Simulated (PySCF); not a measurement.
One molecule, one basis, several functionals.

trans-2-butenoic acid, C4H6O2.
Structure used (PBE0-D3(BJ)/def2-SVP), in Å, numbered top down from 1:
```
atom  x, y, z in Å
C1     2.0106    0.2804   -0.2348
C2     0.5395    0.3846   -0.0484
C3    -0.3062   -0.6527    0.0099
C4    -1.7624   -0.5225    0.1944
O5    -2.5220   -1.4578    0.2517
O6    -2.1868    0.7501    0.2935
H7     2.5433    0.7311    0.6194
H8     2.3420   -0.7620   -0.3421
H9     2.3299    0.8439   -1.1273
H10    0.1174    1.3915    0.0490
H11    0.0413   -1.6857   -0.0787
H12   -3.1466    0.6993    0.4134
```

PySCF, def2-SVPD basis, density fitting, gas phase, PBE0-D3(BJ)/def2-SVP geometry; singlet excitations by full TDDFT with frozen cores, triplets by Tamm–Dancoff TDDFT and ionisation energies by ΔSCF, from the lowest of the holes tried. One functional is left out:

```
functional  exact exchange (%)  HOMO energy (eV)  LUMO energy (eV)  lowest singlet excitation (eV)  lowest triplet excitation (eV)  dipole moment (D)  mean polarisability (au)  vertical ionisation energy (eV)
       LDA                   0             -6.64             -2.55                            4.25                            3.94              2.962                      63.1                            10.24
       PBE                   0             -6.44             -2.32                            4.26                            3.83              2.884                      62.6                             9.99
      PBE0                  25             -8.01             -1.35                            4.94                            3.78              2.960                      59.8                            10.08
 BHandHLYP                  50             -9.01             -0.25                            5.49                            3.76              3.075                      58.2                            10.02
```

Question: Predict the row of B3LYP (20 % exact exchange) by straight lines through the other rows, and check it.

Answer: 
```json
{"property": "HOMO energy (eV)", "line": "-7.59", "computed": "-7.80", "computed − line": "-0.21", "PBE0 (25 %), for comparison": "-8.01"}
{"property": "LUMO energy (eV)", "line": "-1.56", "computed": "-1.58", "computed − line": "-0.02", "PBE0 (25 %), for comparison": "-1.35"}
{"property": "lowest singlet excitation (eV)", "line": "4.77", "computed": "4.84", "computed − line": "+0.07", "PBE0 (25 %), for comparison": "4.94"}
{"property": "lowest triplet excitation (eV)", "line": "3.82", "computed": "3.84", "computed − line": "+0.02", "PBE0 (25 %), for comparison": "3.78"}
{"property": "dipole moment (D)", "line": "2.974", "computed": "2.963", "computed − line": "-0.011", "PBE0 (25 %), for comparison": "2.960"}
{"property": "mean polarisability (au)", "line": "60.8", "computed": "60.6", "computed − line": "-0.2", "PBE0 (25 %), for comparison": "59.8"}
{"property": "vertical ionisation energy (eV)", "line": "10.08", "computed": "10.13", "computed − line": "+0.05", "PBE0 (25 %), for comparison": "10.08"}
```

Question: Which of these properties follows the share of exact exchange most closely, and which least?

Answer: Most closely the lowest singlet excitation, least the vertical ionisation energy; the correlations over the tabulated rows are lowest singlet excitation 0.998, LUMO energy 0.996, HOMO energy -0.993, mean polarisability -0.984, dipole moment 0.881, lowest triplet excitation -0.789, vertical ionisation energy -0.398. The lowest singlet excitation moves by +0.249 eV for every 10 %. Functionals with the same share still differ in their other parts: at 0 % LDA and PBE differ by 0.01 eV in it.

Wall time of the runs with 12 atoms in the input: TDDFT LDA/def2-SVPD, 60 s; TDDFT BHandHLYP/def2-SVPD, 61 s; TDDFT PBE0/def2-SVPD, 77 s; TDDFT B3LYP/def2-SVPD, 89 s; TDDFT PBE/def2-SVPD, 91 s. They ran on one thread of Arm Neoverse V1. The times give a sense of scale, and aren't a controlled comparison. The hosts were shared, so the times are rough.
